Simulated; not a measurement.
Born–Oppenheimer molecular dynamics of BFH$_{5}$P (8 atoms, charge 0, multiplicity 1). It starts at the highest image of a converged band. Of that band: A vibrational analysis at the climbing image gives 2 clearly imaginary modes (883i, 74i cm⁻¹): a point of higher order, so a lower path passes nearby.

All numbers below come from RKS PBE0-D4/def2-SVP.

```
ensemble                      : NVE (velocity Verlet)
time step                     : 0.5 fs
steps asked                   : 200
starting velocities drawn for : 300 K
seed                          : 4085
```

Frames 2.5 fs apart, positions in Å, forces in eV/Å.

Velocities at 70 fs (Å/ps):

```
B -4.32 19.40 -13.85
H -32.51 -4.96 -22.52
H -24.64 42.04 -4.67
F 2.29 7.53 1.10
P 2.10 -10.70 4.63
H -14.45 0.57 20.36
H -14.24 -7.76 2.49
H 24.49 -51.21 -10.26
```

```xyz
8
Properties=species:S:1:pos:R:3:forces:R:3 time_fs=70 energy_less_start_eV=-0.812 T=1347
B -0.231 1.044 -0.269 -1.01 -0.26 0.25
H -0.965 1.572 0.583 0.66 -0.09 -0.41
H 0.866 1.418 -0.636 -0.20 -0.11 0.08
F -0.775 -0.039 -0.825 0.53 0.46 0.07
P 0.437 -2.994 1.167 -0.66 0.30 -0.43
H -1.002 -2.938 1.402 0.56 -0.11 -0.22
H 0.343 -2.395 -0.153 -0.07 -0.38 0.38
H 0.580 -1.696 1.721 0.18 0.18 0.27
8
Properties=species:S:1:pos:R:3:forces:R:3 time_fs=72.5 energy_less_start_eV=-0.690 T=1191
B -0.246 1.091 -0.302 -1.79 -0.63 0.45
H -1.026 1.560 0.516 0.58 0.31 -0.05
H 0.805 1.521 -0.648 0.43 0.00 -0.20
F -0.769 -0.019 -0.823 0.77 0.31 -0.20
P 0.442 -3.022 1.178 -1.37 -1.40 -1.05
H -1.015 -2.940 1.446 0.98 -0.10 -0.22
H 0.305 -2.426 -0.135 -0.01 -0.31 0.31
H 0.649 -1.800 1.712 0.40 1.81 0.97
8
Properties=species:S:1:pos:R:3:forces:R:3 time_fs=75 energy_less_start_eV=-0.757 T=1276
B -0.270 1.135 -0.334 -1.19 -0.66 0.12
H -1.054 1.567 0.448 0.05 0.75 0.55
H 0.767 1.623 -0.671 0.30 -0.16 -0.23
F -0.760 0.001 -0.820 0.84 0.05 -0.44
P 0.444 -3.051 1.188 -0.62 -0.65 -0.23
H -0.974 -2.947 1.478 0.45 -0.02 -0.02
H 0.267 -2.474 -0.101 0.02 0.00 -0.15
H 0.740 -1.811 1.753 0.14 0.69 0.39
8
Properties=species:S:1:pos:R:3:forces:R:3 time_fs=77.5 energy_less_start_eV=-0.720 T=1230
B -0.300 1.176 -0.364 -0.32 -0.10 0.03
H -1.078 1.617 0.410 -0.14 0.76 0.61
H 0.744 1.714 -0.708 -0.26 -0.50 -0.10
F -0.748 0.022 -0.820 0.72 -0.17 -0.54
P 0.444 -3.081 1.196 1.05 0.59 0.66
H -0.909 -2.955 1.509 -0.70 0.12 0.33
H 0.231 -2.523 -0.074 0.05 0.27 -0.48
H 0.837 -1.783 1.817 -0.40 -0.96 -0.51
8
Properties=species:S:1:pos:R:3:forces:R:3 time_fs=80 energy_less_start_eV=-0.693 T=1195
B -0.333 1.216 -0.395 -0.30 0.61 0.57
H -1.106 1.709 0.405 0.24 0.21 -0.03
H 0.707 1.776 -0.751 -0.42 -0.59 -0.07
F -0.734 0.042 -0.821 0.48 -0.25 -0.46
P 0.447 -3.111 1.206 1.47 0.95 0.57
H -0.882 -2.957 1.558 -0.96 0.18 0.44
H 0.197 -2.557 -0.073 0.12 0.25 -0.20
H 0.912 -1.805 1.854 -0.64 -1.35 -0.82
8
Properties=species:S:1:pos:R:3:forces:R:3 time_fs=82.5 energy_less_start_eV=-0.807 T=1340
B -0.367 1.259 -0.421 -0.58 0.73 0.94
H -1.122 1.814 0.399 0.41 -0.33 -0.51
H 0.648 1.805 -0.799 -0.03 -0.31 -0.20
F -0.718 0.061 -0.823 0.20 -0.12 -0.24
P 0.452 -3.139 1.217 0.08 0.49 0.06
H -0.905 -2.949 1.632 0.12 0.05 0.10
H 0.171 -2.577 -0.083 0.21 0.07 0.35
H 0.951 -1.903 1.844 -0.41 -0.58 -0.51
8
Properties=species:S:1:pos:R:3:forces:R:3 time_fs=85 energy_less_start_eV=-0.770 T=1293
B -0.404 1.306 -0.444 -0.40 0.15 0.61
H -1.116 1.901 0.366 0.07 -0.44 -0.36
H 0.588 1.816 -0.859 0.41 0.09 -0.32
F -0.702 0.081 -0.826 -0.07 0.18 0.07
P 0.458 -3.166 1.228 -1.55 -1.10 -0.68
H -0.922 -2.938 1.711 0.94 -0.10 -0.25
H 0.158 -2.592 -0.074 0.22 0.00 0.54
H 0.968 -2.031 1.807 0.38 1.23 0.39
8
Properties=species:S:1:pos:R:3:forces:R:3 time_fs=87.5 energy_less_start_eV=-0.725 T=1235
B -0.444 1.354 -0.463 0.71 -0.63 -0.48
H -1.108 1.965 0.314 -0.58 -0.13 0.26
H 0.549 1.831 -0.936 0.21 0.22 -0.16
F -0.686 0.100 -0.829 -0.33 0.52 0.39
P 0.460 -3.195 1.238 -1.66 -1.68 -0.56
H -0.888 -2.932 1.777 0.84 -0.12 -0.32
H 0.157 -2.607 -0.034 0.08 0.11 0.20
H 1.006 -2.091 1.791 0.72 1.72 0.68
8
Properties=species:S:1:pos:R:3:forces:R:3 time_fs=90 energy_less_start_eV=-0.772 T=1295
B -0.479 1.399 -0.484 1.60 -0.97 -1.28
H -1.131 2.019 0.275 -0.76 -0.03 0.47
H 0.521 1.858 -1.023 -0.31 0.19 0.20
F -0.671 0.121 -0.830 -0.52 0.77 0.62
P 0.460 -3.227 1.246 0.30 -0.23 0.48
H -0.807 -2.932 1.825 -0.09 0.05 -0.01
H 0.160 -2.615 0.016 -0.12 0.30 -0.34
H 1.080 -2.060 1.808 -0.09 -0.09 -0.13
8
Properties=species:S:1:pos:R:3:forces:R:3 time_fs=92.5 energy_less_start_eV=-0.668 T=1163
B -0.506 1.438 -0.512 1.21 -0.66 -0.95
H -1.197 2.069 0.260 -0.17 -0.48 -0.10
H 0.476 1.897 -1.098 -0.44 0.26 0.36
F -0.658 0.145 -0.830 -0.58 0.84 0.70
P 0.460 -3.259 1.256 1.83 0.76 0.55
H -0.732 -2.929 1.874 -0.98 0.27 0.38
H 0.156 -2.606 0.048 -0.21 0.26 -0.36
H 1.151 -2.031 1.821 -0.65 -1.25 -0.57
8
Properties=species:S:1:pos:R:3:forces:R:3 time_fs=95 energy_less_start_eV=-0.699 T=1202
B -0.526 1.474 -0.545 0.25 -0.45 -0.28
H -1.273 2.091 0.241 0.38 -0.75 -0.54
H 0.407 1.952 -1.154 -0.11 0.42 0.20
F -0.646 0.172 -0.828 -0.51 0.74 0.63
P 0.464 -3.290 1.266 1.26 1.25 0.21
H -0.708 -2.912 1.941 -0.55 0.13 0.14
H 0.141 -2.583 0.061 -0.13 -0.09 0.12
H 1.187 -2.071 1.801 -0.59 -1.25 -0.47
8
Properties=species:S:1:pos:R:3:forces:R:3 time_fs=97.5 energy_less_start_eV=-0.796 T=1327
B -0.545 1.507 -0.580 -0.31 -0.54 -0.03
H -1.329 2.071 0.192 0.38 -0.48 -0.37
H 0.332 2.032 -1.198 0.23 0.47 -0.03
F -0.636 0.200 -0.823 -0.30 0.52 0.44
P 0.469 -3.319 1.277 -0.53 0.77 -0.13
H -0.715 -2.888 2.015 0.40 -0.23 -0.41
H 0.118 -2.565 0.080 -0.04 -0.38 0.43
H 1.190 -2.180 1.756 0.16 -0.12 0.10
```

Of the whole run (100 fs, mean temperature of the second half 1261 K): The conserved energy stayed within 0.17 meV per atom of its start (net change 0.11 meV per atom), so the integration is sound. The kinetic energy rose, since the run started high on the potential surface and went downhill. It ends in pieces (BFH2 + H3P), so much of that is their flight and rotation, not heat. A run of 0.1 ps of so small a system gives no equilibrium averages. The orbitals stay closed-shell, which can raise the energy where a bond breaks towards radicals; this wasn't checked here.

Run time: 5.7 min on 1 thread of Arm Neoverse V2 (shared host), peak memory 0.12 GiB.
